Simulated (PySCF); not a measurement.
PBE against CAM-B3LYP for organic and small non-metal molecules: dipole moment.

Values in D, from PySCF. Where two bases are given, the first is that of PBE. CAM-B3LYP is a level with its own limits.

```csv
system,basis,PBE,CAM-B3LYP,PBE − CAM-B3LYP
acetic acid singlet,def2-TZVP,1.68,1.76,-0.08
C=Cc1ccc(C(=O)O)cc1 singlet,def2-SVP,1.87,1.96,-0.09
cyclazine singlet,def2-SVP,0.00,0.00,0.00
octasulfur singlet,def2-TZVP,0.16,0.11,0.05
CCc1ccc(C#N)s1 singlet,def2-TZVP,5.59,5.67,-0.08
COc1ccc(SC)s1 singlet,def2-SVP,2.34,2.31,0.03
c1ccc2occc2c1 singlet,def2-TZVP,0.66,0.74,-0.08
c1ccc(-c2cccs2)cc1 singlet,def2-SVP,0.44,0.44,0.00
Fc1cccc(F)c1-c1cc2sccc2s1 singlet,def2-SVP,0.86,1.22,-0.36
c1coc(Oc2ccsc2)c1 singlet,def2-SVP,0.91,1.06,-0.15
Cc1ccc(-c2c(F)cccc2F)s1 singlet,def2-SVP,0.09,0.45,-0.37
CCc1ccc(O)s1 singlet,def2-TZVP,1.13,1.25,-0.13
N#Cc1ccccc1-c1ccccc1 singlet,def2-SVP,3.81,3.94,-0.13
COc1cccc(C#N)c1 singlet,def2-SVP,4.00,3.85,0.16
```

Problem. What do these rows say about the size and sign of the difference from CAM-B3LYP?

Solution. The mean difference from CAM-B3LYP is -0.09 D (median -0.08) and the mean absolute one 0.12 D (median 0.09); PBE lies above in 4 and below in 10 of 14 cases. It is closest for c1ccc(-c2cccs2)cc1 singlet (0.00), cyclazine singlet (0.00), COc1ccc(SC)s1 singlet (0.03) and furthest off for Cc1ccc(-c2c(F)cccc2F)s1 singlet (-0.37), Fc1cccc(F)c1-c1cc2sccc2s1 singlet (-0.36), COc1cccc(C#N)c1 singlet (0.16).
